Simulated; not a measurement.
# quartet BH2O: levels of theory compared

We compute a comparison of 6 runs (U-revPBE/STO-3G, UB2PLYP/STO-3G, UB3LYP/STO-3G, UBLYP/STO-3G, UMP2/STO-3G, FCI/STO-3G) of quartet BH2O. 

Program for the calculation: unnamed code.

55 further runs of the same task are left out: 55 set aside as unsound or not needed.

**1. Starting point**

BH2O: 4 atoms, total charge 0, spin state quartet. SMILES of the parent species: `B[O]`. The shape is that of a PBE0-D4/def2-TZVP optimisation. That shape belongs to the parent species and isn't relaxed for this state.

Bond lengths: B1–O2 1.281 Å, B1–H3 1.211 Å, B1–H4 1.211 Å. Angles: O2–B1–H3 119.9°, O2–B1–H4 119.9°, H3–B1–H4 120.2°.

**2. A single-point energy at U-revPBE/STO-3G (run 1)**

Input file run.yaml:

```yaml
crystal:
  periodic: [false, false, false]
  atoms:
    - symbol: B
      position_ang: [-0.001100, -0.010300, -0.015100]
    - symbol: O
      position_ang: [1.025300, -0.340800, 0.676900]
    - symbol: H
      position_ang: [-1.052600, -0.587700, 0.151600]
    - symbol: H
      position_ang: [0.083900, 0.878500, -0.833600]
basis:
  gaussian:
    orbitals: STO-3G
magnetization:
  spin_polarized: true
  initial_magnetization: 3
hamiltonian:
  xc: {name: revPBE}
accuracy: high
```

Started as:

```sh
$ dft run run.yaml --threads 1 --pin off --max-ram 2610MiB --events-out events.jsonl --progress --plain --runs-dir runs
```

Standard output:

```text
Warning: RAYON_NUM_THREADS=1 ignored (pool sized by the plan → 1); use --threads N
Functional definition: revPBE
  name "revPBE"
  parameter kappa = 1.245
  parameter beta = 0.06672455060314922
  exchange = pbe_x(kappa = kappa, mu = beta*pi^2/3)
  correlation = pbe_c(beta = beta)
187 factors; integrals over basis functions are off by at most 2.1e-8 eV
mean field evaluation 1: about -2709.1258 eV, gradient 1.3e1 eV
mean field evaluation 2: about -2690.3022 eV, gradient 4.0e1 eV
mean field evaluation 4: about -2710.4760 eV, gradient 3.8e-1 eV
mean field evaluation 8: about -2710.4424 eV, gradient 2.7e-3 eV
mean field evaluation 16: about -2710.4424 eV, gradient 1.4e-7 eV
mean field -2710.44240549 eV, -99.6069211977 hartree, gradient 4.9e-9 eV, S^2 3.751410; 3 other end points of the search recorded, 0 dependent functions left out
reference -2710.44240726 eV, -99.6069212630 hartree; 9, 6 occupied and 3, 6 virtual orbitals, 187 factors
Total energy: -2710.44240726 eV, -99.6069212630 hartree
```

Run time: 1.2 s. Hardware: 1 thread of Arm Neoverse V2, shared host; peak memory 0.1 GiB.

**3. A single-point energy at UB2PLYP/STO-3G (run 2)**

run.yaml: that of step 2 with these lines changed.

```diff
@@ -12,9 +12,6 @@
 basis:
-  gaussian:
-    orbitals: STO-3G
-magnetization:
-  spin_polarized: true
-  initial_magnetization: 3
-hamiltonian:
-  xc: {name: revPBE}
+  gaussian: {orbitals: STO-3G}
+magnetization: {spin_polarized: true, initial_magnetization: 3}
+hamiltonian: {xc: {name: B2PLYP}}
 accuracy: high
+correlation: {frozen_orbitals: {B: 1, H: 0, O: 1}}
```

Started as:

```sh
$ dft run run.yaml --threads 1 --pin off --max-ram 2610MiB --events-out events.jsonl --progress --plain --runs-dir runs
```

Standard output, shortened:

```text
Warning: RAYON_NUM_THREADS=1 ignored (pool sized by the plan → 1); use --threads N
Functional definition: B2PLYP
  name "B2PLYP"
[...]
187 factors; integrals over basis functions are off by at most 2.1e-8 eV
[...]
mean field -2706.52765925 eV, -99.4630569270 hartree, gradient 2.3e-8 eV, S^2 3.754546; 0 other end points of the search recorded, 0 dependent functions left out
2 core orbitals not correlated: weight in the atoms' cores, before any rotation towards them, 1.000 or more for the frozen orbitals, at most 0.000 for the correlated occupied ones
reference -2706.52767260 eV, -99.4630574178 hartree; 7, 4 occupied and 3, 6 virtual orbitals, 187 factors
second order -1.54544770 eV of doubles, -0.00000000 eV of singles
Total energy: -2706.94494348 eV, -99.4783918397 hartree
```

Run time: 0.92 s. Hardware: 1 thread of Arm Neoverse V2, shared host; peak memory 0.11 GiB.

Runs 3 to 4 aren't shown in full; the table further down has their settings and results.

**4. The energy at UMP2/STO-3G (run 5)**

Input file molecule.yaml:

```yaml
crystal:
  periodic: [false, false, false]
  atoms:
    - symbol: B
      position_ang: [-0.001100, -0.010300, -0.015100]
    - symbol: O
      position_ang: [1.025300, -0.340800, 0.676900]
    - symbol: H
      position_ang: [-1.052600, -0.587700, 0.151600]
    - symbol: H
      position_ang: [0.083900, 0.878500, -0.833600]
basis:
  gaussian:
    orbitals: STO-3G
magnetization:
  spin_polarized: true
  initial_magnetization: 3
correlation:
  method: mp2
  frozen_orbitals: {B: 1, H: 0, O: 1}
accuracy: high
```

Started as:

```sh
$ dft run molecule.yaml --threads 1 --pin off --max-ram 2610MiB --events-out events.jsonl --progress --plain --runs-dir runs
```

Standard output:

```text
Warning: RAYON_NUM_THREADS=1 ignored (pool sized by the plan → 1); use --threads N
Functional definition: HF
  name "HF"
  exchange = exact_x
  correlation = 0
187 factors; integrals over basis functions are off by at most 2.1e-8 eV
mean field evaluation 1: about -2696.7246 eV, gradient 1.1e1 eV
mean field evaluation 2: about -2696.7746 eV, gradient 1.1e1 eV
mean field evaluation 4: about -2697.5574 eV, gradient 9.0e-1 eV
mean field evaluation 8: about -2697.5860 eV, gradient 1.1e-2 eV
mean field -2697.58598797 eV, -99.1344565685 hartree, gradient 7.6e-9 eV, S^2 3.756823; 0 other end points of the search recorded, 0 dependent functions left out
2 core orbitals not correlated: weight in the atoms' cores, before any rotation towards them, 1.000 or more for the frozen orbitals, at most 0.000 for the correlated occupied ones
reference -2697.58598797 eV, -99.1344565685 hartree; 7, 4 occupied and 3, 6 virtual orbitals, 187 factors
second order -1.09494762 eV of doubles, -0.00000000 eV of singles
Total energy: -2698.68093559 eV, -99.1746951513 hartree
```

Run time: 0.06 s. Hardware: 1 thread of Arm Neoverse V2, shared host.

**5. A single-point energy at FCI/STO-3G (run 6)**

Input file run.yaml:

```yaml
basis:
  gaussian:
    orbitals: STO-3G
crystal:
  periodic: [false, false, false]
  atoms:
    - {symbol: B, position_ang: [-0.001100, -0.010300, -0.015100]}
    - {symbol: O, position_ang: [1.025300, -0.340800, 0.676900]}
    - {symbol: H, position_ang: [-1.052600, -0.587700, 0.151600]}
    - {symbol: H, position_ang: [0.083900, 0.878500, -0.833600]}
correlation:
  method: fci
  frozen_orbitals: {B: 1, H: 0, O: 1}
magnetization:
  spin_polarized: true
  initial_magnetization: 3
accuracy: high
```

Started as:

```sh
$ dft run run.yaml --threads 1 --pin off --max-ram 2610MiB --events-out events.jsonl --progress --plain --runs-dir runs
```

Standard output:

```text
Warning: RAYON_NUM_THREADS=1 ignored (pool sized by the plan → 1); use --threads N
[... 4 set-up lines as earlier in the session ...]
187 factors; integrals over basis functions are off by at most 2.1e-8 eV
mean field evaluation 1: about -2696.7246 eV, gradient 1.1e1 eV
mean field evaluation 2: about -2696.7746 eV, gradient 1.1e1 eV
mean field evaluation 4: about -2697.5574 eV, gradient 9.0e-1 eV
mean field evaluation 8: about -2697.5860 eV, gradient 1.1e-2 eV
mean field -2697.58598797 eV, -99.1344565685 hartree, gradient 7.6e-9 eV, S^2 3.756823; 0 other end points of the search recorded, 0 dependent functions left out
mean field evaluation 16: about -2697.4384 eV, gradient 3.7e-1 eV
2 core orbitals not correlated: weight in the atoms' cores, before any rotation towards them, 1.000 or more for the frozen orbitals, at most 0.000 for the correlated occupied ones
reference -2697.48234784 eV, -99.1306478639 hartree; 7, 4 occupied and 3, 6 virtual orbitals, 187 factors
state -2699.38529786 eV, -99.2005799873 hartree
Total energy: -2699.38529786 eV, -99.2005799873 hartree
```

It took 0.24 s on 1 thread of Arm Neoverse V2, shared host.

**6. All runs side by side**

```
run            level  frozen core orbitals  energy (Eh)   ⟨S²⟩  wall time
  1  U-revPBE/STO-3G                     –   -99.606921  3.751      1.2 s
  2   UB2PLYP/STO-3G                     2   -99.478392  3.755     0.92 s
  3    UB3LYP/STO-3G                     –   -99.628691  3.752     0.82 s
  4     UBLYP/STO-3G                     –   -99.585112  3.751      1.1 s
  5      UMP2/STO-3G                     2   -99.174695  3.757     0.06 s
  6       FCI/STO-3G                     2   -99.200580      –     0.24 s
```

**7. What came out**

```
                                          quantity         value
                               run 6: total energy  -99.20058 Eh
run 6: correlation energy (2 core orbitals frozen)     -69.9 mEh
```

What this shows: Against full CI in this basis: UMP2 +25.9 mEh. Totals of different functionals can't be ranked against each other. In runs 1, 2, 3, 4, 5, 6 the basis is minimal, so the values are rough. All runs together took 4.4 s, the longest 1.2 s.
